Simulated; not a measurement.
Input file:

```yaml
crystal:
  periodic: [false, false, false]
  atoms:
    - {symbol: Ge, position_ang: [0.000000, -0.013260, 0.000000]}
    - {symbol: H, position_ang: [0.000000, 0.477794, -1.471871]}
    - {symbol: H, position_ang: [0.000000, 0.477794, 1.471871]}
basis:
  gaussian: {orbitals: STO-3G}
total_charge: 1
magnetization: {spin_polarized: false, initial_magnetization: 1}
correlation: {method: ccsdt, electrons: outside_noble_gas}
```

```sh
$ dft run in.yaml --threads 1 --pin off --events-out ev --progress --plain --max-ram 2393MiB
```

Output:

```
227 factors; integrals over basis functions are off by at most 3.7e-8 eV
mean field evaluation 1: about -55854.1136 eV, gradient 5.6e0 eV
mean field evaluation 2: about -55854.1146 eV, gradient 5.5e0 eV
mean field evaluation 4: about -55854.4901 eV, gradient 1.7e-1 eV
mean field evaluation 8: about -55854.4898 eV, gradient 1.0e-6 eV
mean field evaluation 16: about -55854.4898 eV, gradient 2.4e-3 eV
mean field evaluation 32: about -55853.1006 eV, gradient 1.1e-1 eV
mean field -55854.48978536 eV, -2052.6146400791 hartree, gradient 3.3e-6 eV, S^2 0.750000; 4 other end points of the search recorded, 0 dependent functions left out
determinant -55854.48978536 eV, -2052.6146400791 hartree, with singles and doubles -55855.57368686 eV, -2052.6544727244 hartree
determinant -55853.10026057 eV, -2052.5635759848 hartree, with singles and doubles -55854.40806449 eV, -2052.6116368925 hartree
14 core orbitals not correlated: weight in the atoms' cores, before any rotation towards them, 0.951 or more for the frozen orbitals, at most 0.045 for the correlated occupied ones
reference -55854.48978536 eV, -2052.6146400791 hartree; 3, 2 occupied and 3, 4 virtual orbitals, 227 factors
second order -0.67836696 eV of doubles, -0.00004254 eV of singles
cycle   1  -0.92255575 eV  change   -2.4e-1 eV  update   4.7e-2
cycle   2  -1.09287778 eV  change   -1.7e-1 eV  update   2.2e-2
cycle   3  -1.10118347 eV  change   -8.3e-3 eV  update   4.7e-3
cycle   4  -1.10374448 eV  change   -2.6e-3 eV  update   1.4e-3
cycle   5  -1.10313666 eV  change    6.1e-4 eV  update   4.5e-4
cycle   6  -1.10307852 eV  change    5.8e-5 eV  update   1.7e-4
cycle   7  -1.10316340 eV  change   -8.5e-5 eV  update   6.3e-5
cycle   8  -1.10311633 eV  change    4.7e-5 eV  update   2.0e-5
cycle   9  -1.10313401 eV  change   -1.8e-5 eV  update   4.3e-6
cycle  10  -1.10312900 eV  change    5.0e-6 eV  update   1.3e-6
cycle  11  -1.10312907 eV  change   -7.0e-8 eV  update   4.6e-7
Total energy: -55855.59291443 eV, -2052.6551793246 hartree
```

Ran on 1 thread of Intel Xeon 6975P-C, shared host: 0.45 s wall, 0.16 GiB peak host memory.
